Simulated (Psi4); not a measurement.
# SiNH4O (SMILES [O]N[SiH3]): ROCISD/3-21G

What is the vertical electron affinity of SiNH4O at ROCISD/3-21G? 

Program for the calculation: Psi4 1.11.

4 further runs of the same task are left out: 3 that didn't finish, 1 set aside as unsound or not needed.

### Step 1. The system as given

The species is SiNH4O (7 atoms), meant as a doublet with charge 0. SMILES: `[O]N[SiH3]`. The coordinates come from a GFN2-xTB relaxation.

Bond lengths: O1–N2 1.283 Å, N2–Si3 1.756 Å, N2–H4 1.022 Å, Si3–H5 1.462 Å, Si3–H6 1.460 Å, Si3–H7 1.460 Å. Angles: O1–N2–Si3 120.5°, O1–N2–H4 114.4°, Si3–N2–H4 125.1°, N2–Si3–H5 101.4°, N2–Si3–H6 107.6°, N2–Si3–H7 107.6°, H5–Si3–H6 113.9°, H5–Si3–H7 113.9°, H6–Si3–H7 111.5°.

### Step 2. The energy at ROCISD/3-21G

Input file h4nosi.inp:

```
memory 1.6 GB

molecule {
  0 2
  O     -0.319550    -1.681360     0.963970
  N     -0.466220    -0.878510    -0.025620
  Si     0.335030     0.684380    -0.030540
  H     -1.070320    -1.232130    -0.770820
  H     -0.101510     1.229980    -1.314450
  H     -0.150000     1.433580     1.125080
  H      1.772560     0.444060     0.052370
}

set {
  basis       3-21G
  reference   rohf
  scf_type    pk
  freeze_core true
}

energy("cisd")
print_variables()
```

Command:

```bash
$ psi4 h4nosi.inp h4nosi.out -n 1
```

h4nosi.out:

```text
[...]
  Running in c1 symmetry.
[...]
  Nuclear repulsion =  108.348355561687896
[...]
  Multiplicity = 2
[...]
  Nalpha       = 17
  Nbeta        = 16
[...]
    Number of basis functions: 39
[...]
   @ROHF iter   1:  -418.14380395620037   -7.33523e-01   6.36514e-03 DIIS
[...]
   @ROHF iter  13:  -418.22979600096255   -1.13687e-12   7.87228e-09 DIIS
[...]
    Orbital Energies [Eh]
    ---------------------
    Doubly Occupied:
       1A    -68.324450     2A    -20.487427     3A    -15.530234
       4A     -6.133971     5A     -4.230119     6A     -4.229650
       7A     -4.229360     8A     -1.422532     9A     -1.006579
      10A     -0.775468    11A     -0.669051    12A     -0.596039
      13A     -0.563966    14A     -0.506215    15A     -0.476235
      16A     -0.436558
    Singly Occupied:
      17A     -0.121506
[...]
  @ROHF Final Energy:  -418.22979600096255
[...]
 Multipole Moments:
 ------------------------------------------------------------------------------------
     Multipole            Electronic (a.u.)      Nuclear  (a.u.)        Total (a.u.)
 ------------------------------------------------------------------------------------
 L = 1.  Multiply by 2.5417464519 to convert [e a0] to [Debye]
 Dipole X            :         -0.6273861            0.5399628           -0.0874232
 Dipole Y            :         -2.2107659            2.8726710            0.6619052
 Dipole Z            :          0.8980003           -1.6558487           -0.7578484
 Magnitude           :                                                    1.0099977
[...]
Warning: iopen=0,opentype!=closed. Making iopen=1
[...]
   ==> Energetics <==
    SCF energy =         -418.229796000962551
    Total CI energy =    -418.495538916758051
[...]
```

It took 88 s on 1 thread of Intel Xeon Platinum 8375C at 2.90GHz (Ice Lake), shared host; peak memory 0.25 GiB.

### Step 3. The singlet anion

Input file job.json:

```json
{
  "schema_name": "qcschema_input",
  "schema_version": 1,
  "molecule": {
    "schema_name": "qcschema_molecule",
    "schema_version": 2,
    "symbols": ["O", "N", "Si", "H", "H", "H", "H"],
    "geometry": [-0.60386198, -3.17730992, 1.82163929, -0.88102811, -1.6601433, -0.04841478, 0.63311494, 1.29329077, -0.05771224, -2.02261167, -2.32838825, -1.45663869, -0.1918261, 2.32432534, -2.4839505, -0.28345892, 2.70907358, 2.12609307, 3.34965294, 0.83915178, 0.09896496],
    "molecular_charge": -1,
    "molecular_multiplicity": 1
  },
  "driver": "energy",
  "model": {
    "method": "cisd",
    "basis": "3-21G"
  },
  "keywords": {
    "scf_type": "pk",
    "freeze_core": true
  }
}
```

Command:

```bash
$ psi4 --qcschema job.json -n 1 --memory 1600MB
```

stdout:

```text
[...]
  Running in c1 symmetry.
[...]
  Nuclear repulsion =  108.348355582710155
[...]
  Multiplicity = 1
[...]
  Nalpha       = 17
  Nbeta        = 17
[...]
    Number of basis functions: 39
[...]
   @RHF iter   1:  -417.98777066203354   -5.77490e-01   1.29072e-02 DIIS/ADIIS
[...]
   @RHF iter  12:  -418.12011050743962   -1.30740e-12   5.40420e-09 DIIS
[...]
    Orbital Energies [Eh]
    ---------------------
    Doubly Occupied:
       1A    -68.110549     2A    -20.010908     3A    -15.225373
       4A     -5.918100     5A     -4.014649     6A     -4.014008
       7A     -4.013195     8A     -1.047828     9A     -0.696316
      10A     -0.531853    11A     -0.370666    12A     -0.324146
      13A     -0.315157    14A     -0.236456    15A     -0.232810
      16A     -0.044655    17A      0.031076
[...]
  @RHF Final Energy:  -418.12011050743962
   => Energetics <=
    Nuclear Repulsion Energy =            108.3483555827101554
    One-Electron Energy =                -802.7857426999285053
    Two-Electron Energy =                 276.3172766097787303
    Total Energy =                       -418.1201105074396196
[...]
 Multipole Moments:
 ------------------------------------------------------------------------------------
     Multipole            Electronic (a.u.)      Nuclear  (a.u.)        Total (a.u.)
 ------------------------------------------------------------------------------------
 L = 1.  Multiply by 2.5417464519 to convert [e a0] to [Debye]
 Dipole X            :         -0.3217674            0.5399628            0.2181954
 Dipole Y            :         -1.2251337            2.8726710            1.6475373
 Dipole Z            :          0.5407816           -1.6558487           -1.1150671
 Magnitude           :                                                    2.0013403
[...]
      * SCS-MP2 total energy:                 -418.398282302129
[...]
      * MP2 total energy:                     -418.397205128641
[...]
      * CISD total energy:                    -418.394828589122
[...]
```

The result, in JSON:

```text
{
 "driver": "energy",
 "model": {
  "method": "cisd",
  "basis": "3-21G"
 },
 "success": true,
 "return_result": -418.39482858912197,
 "properties": {
  "calcinfo_nbasis": 39,
  "calcinfo_nmo": 39,
  "calcinfo_nalpha": 17,
  "calcinfo_nbeta": 17,
  "calcinfo_natom": 7,
  "nuclear_repulsion_energy": 108.34835558271016,
  "return_energy": -418.39482858912197,
  "scf_one_electron_energy": -802.7857426999285,
  "scf_two_electron_energy": 276.31727660977873,
  "scf_dipole_moment": [0.21819537958803537, 1.6475373147888686, -1.1150671421366574],
  "scf_total_energy": -418.1201105074396,
  "scf_iterations": 12,
  "mp2_same_spin_correlation_energy": -0.06270202009827022,
  "mp2_opposite_spin_correlation_energy": -0.21439260110295183,
  "mp2_singles_energy": 0.0,
  "mp2_doubles_energy": -0.2770946212012221,
  "mp2_correlation_energy": -0.2770946212012221,
  "mp2_total_energy": -418.39720512864085
 }
}
```

Run time: 2.4 s. Hardware: 1 thread of Intel Xeon Platinum 8375C at 2.90GHz (Ice Lake), shared host; peak memory 0.2 GiB.

### Step 4. What came out

At ROCISD/3-21G, 7 core orbitals frozen:

| quantity | value |
| --- | --- |
| doublet SiNH4O: total energy | -418.49554 Eh |
| doublet SiNH4O: correlation energy (7 core orbitals frozen) | -265.7 mEh |
| singlet anion: total energy | -418.39483 Eh |
| singlet anion: HOMO energy (Hartree–Fock orbitals) | 0.85 eV |
| singlet anion: LUMO energy (Hartree–Fock orbitals) | 9.19 eV |
| singlet anion: HOMO–LUMO gap (to an unbound level, set by the basis) | 8.35 eV |
| singlet anion: correlation energy (7 core orbitals frozen) | -274.7 mEh |
| vertical electron affinity (to the singlet anion) | -2.740 eV |

**Reading.** The anion lies 2.74 eV (63 kcal/mol) above the neutral: the electron isn't bound at this level, and such a value depends on the basis. Without diffuse functions anions come out too high. The HOMO (singlet anion) lies at positive energy, 0.85 eV: the electron is unbound at this level or held by a compact basis; values depend on the basis.
